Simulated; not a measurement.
Several starts with the same atoms were relaxed. CHO, drawn as [CH]=O. Multiplicity 2 throughout.

Atoms are numbered as in this geometry, which each start damages in one way:

```xyz
3

C     -0.0293     0.3379     0.0254
O      1.0341    -0.1732    -0.0009
H     -1.0048    -0.1647    -0.0245
```
Charge 0, spin multiplicity 2.

A. positions of C1 and O2 exchanged
B. all coordinates scaled by 1.25
C. bond C1-O2 stretched by 0.5 A
D. bond C1-H3 stretched by 0.9 A
E. all coordinates scaled by 0.88

**Question.** Which starts end as the molecule drawn (same bond graph) with frozen-core MP2/def2-TZVP, unrestricted as run?

**Answer.** B, C, E. The others end as: A → lost C–H; formed O–H (bonds: 1 C–O, 1 H–O); D → separated CO + H (closest contact C···H 4.3 Å).

|  | first stationary point | ΔE (kcal/mol) |
|---|---|---|
| A | minimum | 46.5 |
| B | minimum | 0.0 |
| C | minimum | 0.0 |
| D | very flat minimum | 14.1 |
| E | minimum | 0.0 |

ΔE is the electronic energy of the final structure above the lowest one found. Bonds are judged by distance (1.2 times the sum of covalent radii, 1.32 for bridging hydrogen, 1.5 where pieces are held stiffly; atoms across a flat four-ring of two O, N, S or halogen bridges, and doubly bridged s-block atoms, are not joined). An optimiser finds the nearest stationary point, so a lower structure may exist.
D: Which piece holds the spin is not read from the run.
D: Distances between the pieces and their soft modes are only loosely converged.
